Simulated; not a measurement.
Stretching the Al1–Cl2 bond in AlCl (multiplicity 1 held). Energies count from the point at 2.160 Å.


R- and RO- levels are restricted; in cc, def2 and unpolarised 6-31G sets they are followed outwards from rest. Full CI gives the lowest state of the spin. Left out are points that failed, MP2 points that dive below the minimum, coupled-cluster points behind a jump of the amplitudes or a sharp parting from full CI or MRCI, small-basis points behind a change of solution, and semi-empirical points at long bonds. Curves can end on different states.

Correlated levels freeze the cores.

Run with an electronic-structure code.

Energies in kJ/mol.

```
R (Å)  R-SCS-MP2/6-31G  R-CCSDT/6-31G  R-CCSDT(Q)/6-31G  FCI/6-31G
-----  ---------------  -------------  ----------------  ---------
1.728              330            332               332        332
1.944               83             84                84         84
2.160                0              0                 0          0
2.376              -10            -11               -11        -11
2.592               13             10                10         10
2.916               68             64                64         64
3.240              126            121               120        121
3.780              209            203               203        203
4.320              275            267               267        268
4.968              335            326               325        326
5.832              391            374               343        375
6.913              436       left out          left out        387
8.641              472       left out          left out        387
```

Doubts at one or more of the structures used: a restricted determinant that unrestricted orbitals would lower (R-SCS-MP2/6-31G, R-CCSDT/6-31G, R-CCSDT(Q)/6-31G); T1 above 0.05 (R-CCSDT/6-31G, R-CCSDT(Q)/6-31G); other coupled-cluster roots lie near (R-CCSDT/6-31G, R-CCSDT(Q)/6-31G).
